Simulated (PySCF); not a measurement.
PySCF input:

```python
from pyscf import gto, scf, mp, cc as ccmod

mol = gto.M(
    atom='''
    Si   -0.49841970    0.00486093    0.06399349
    F     1.09456165   -0.01067492   -0.14053381
    H    -0.98411482    1.37715731   -0.18646318
    H    -1.09796832   -0.94325675   -0.89696433
    H    -0.79109593   -0.40587932    1.45232295
    ''',
    basis='cc-pvdz',
    charge=0,
    spin=0,
    verbose=4,
)

mf = scf.RHF(mol)
mf.conv_tol = 1e-10
mf.max_cycle = 100
mf.kernel()
mp2 = mp.MP2(mf, frozen=6).run()
cc = ccmod.CCSD(mf, frozen=6)
cc.max_cycle = 100
cc.kernel()
et = cc.ccsd_t()
print(f'E(CCSD(T)) = {cc.e_tot + et:.9f}')
```

**Question.** Predict the final energy.

**Answer.** -390.48449 Eh (CCSD(T)/cc-pVDZ).
